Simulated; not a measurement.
`N#CC(F)F` at its PBE0-D4/def2-TZVP geometry, where that method's forces vanish. Charge 0, multiplicity 1.

```xyz
6

N     1.2851   -0.3164    1.7011
C     0.6053   -0.1500    0.7923
C    -0.3157    0.0864   -0.3357
F    -0.5450   -1.0704   -0.9817
F     0.2382    0.9589   -1.1959
H    -1.2680    0.4915    0.0200
```

(1) What forces (eV/Å) does PBE-D4/def2-TZVPP give on these atoms? (Best estimate.)

Results:

(1) Computed: 
```
N1   0.987 -0.243  1.311
C2  -0.845  0.211 -1.093
C3  -0.043  0.083  0.631
F4  -0.187 -0.779 -0.401
F5   0.351  0.616 -0.549
H6  -0.264  0.113  0.101
```

Wall time of a run on this molecule: PBE0-D4/def2-TZVP vibrational analysis, 26 s. It ran on 4 threads of Intel Xeon Platinum 8488C. Shared host; development build.
